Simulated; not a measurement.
in.yaml

```yaml
crystal:
  periodic: [false, false, false]
  atoms:
    - {symbol: Be, position_ang: [0.000000, 0.000000, 0.464419]}
    - {symbol: Be, position_ang: [0.000000, 0.000000, -3.277900]}
    - {symbol: H, position_ang: [0.000000, 0.000000, 2.813482]}
basis:
  gaussian: {orbitals: cc-pVDZ}
magnetization: {spin_polarized: false, initial_magnetization: 1}
correlation: {method: sc_nevpt2, electrons: outside_noble_gas, active_space: {window: {electrons: 5, orbitals: 9}, shells: [{species: Be, l: s, shell: 2}, {species: Be, l: p, shell: 2}, {species: H, l: s, shell: 1}]}}
```

```sh
$ dft run in.yaml --threads 1 --pin off --events-out ev --progress --plain --max-ram 2393MiB
```

The program prints:

```
573 factors; integrals over basis functions are off by at most 2.3e-7 eV
mean field evaluation 1: about -806.0491 eV, gradient 3.1e0 eV
mean field evaluation 2: about -806.0531 eV, gradient 3.1e0 eV
mean field evaluation 4: about -806.3275 eV, gradient 1.0e0 eV
mean field evaluation 8: about -806.3238 eV, gradient 9.3e-1 eV
mean field evaluation 16: about -806.5056 eV, gradient 6.9e-5 eV
mean field evaluation 32: about -798.8196 eV, gradient 2.7e-6 eV
mean field evaluation 64: about -798.8196 eV, gradient 2.8e-6 eV
mean field evaluation 96: about -806.2029 eV, gradient 4.5e-1 eV
mean field evaluation 128: about -806.1769 eV, gradient 1.2e0 eV
mean field -806.50563556 eV, -29.6385354377 hartree, gradient 2.3e-6 eV, S^2 0.750000; 10 other end points of the search recorded, 0 dependent functions left out
reference -806.50563556 eV, -29.6385354377 hartree; 5, 4 occupied and 28, 29 virtual orbitals, 573 factors
state -809.02952692 eV, -29.7312867344 hartree
state -809.02952692 eV, -29.7312867344 hartree; corrected -809.20789512 eV, -29.7378416449 hartree
Total energy: -809.20789512 eV, -29.7378416449 hartree
Checks for a lower state left out: starts, orbital_swaps
```

For the same geometry and basis full CI lies 94.0 meV lower.

Ran on 1 thread of Arm Neoverse N1, shared host: 3.3 s wall, 0.18 GiB peak host memory.
